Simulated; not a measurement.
Ideal-gas functions of `N=C(O)F` at 800 K and 1 bar, from a frequency run at PBE0-D4/def2-TZVP.

Molar mass 63.03 g/mol, point group Cs (symmetry number 1), electronic degeneracy 1, moments of inertia 44.073, 45.018, 89.091 u Å². Harmonic wavenumbers (cm⁻¹, unscaled): 528, 545, 561, 744, 814, 970, 1082, 1236, 1442, 1823, 3586, 3830.

Use S(trans) = R[1.5 ln M + 2.5 ln T − 1.1517]; rotational temperatures θ = 24.2544 K / I; S(rot) = R[ln(√π/σ · √(T³/θAθBθC)) + 1.5]; for each mode x = 1.438777 ν̃/T, S = R[x/(eˣ − 1) − ln(1 − e⁻ˣ)] and H = RT x/(eˣ − 1); 1 cm⁻¹ = 0.0119627 kJ/mol; R = 8.31446 J/(mol·K).

**Question.** By hand: the entropy, in J/(mol·K).

**Answer.** Translation 181.0. Rotation: θ = 0.5503, 0.5388, 0.2722 K, giving 111.1. Vibration, mode by mode: 9.05, 8.81, 8.58, 6.49, 5.85, 4.67, 3.98, 3.20, 2.39, 1.39, 0.10, 0.07, in all 54.6. Electronic 0.0. Sum 346.7 J/(mol·K).

**Question.** By hand: H − E and G − E in kJ/mol, counted from the electronic energy.

**Answer.** Zero-point energy ½ × 17161 × 0.0119627 = 102.6; thermal vibration 26.6; translation, rotation and pV give 4 RT = 26.6. H − E = 155.8 kJ/mol, and G − E = 155.8 − 800 × 346.7/1000 = -121.6 kJ/mol.

Vibration gives 16 % of the entropy. The sum counts one conformer and one mirror image; others add a mixing term.

Wall times of runs on this molecule (6 atoms): PBE0-D4/def2-TZVP relaxation, 15 s; PBE0-D4/def2-TZVP vibrational analysis, 36 s. They ran on 2 threads of Arm Neoverse V2. The hosts were shared, and the program was a development build.
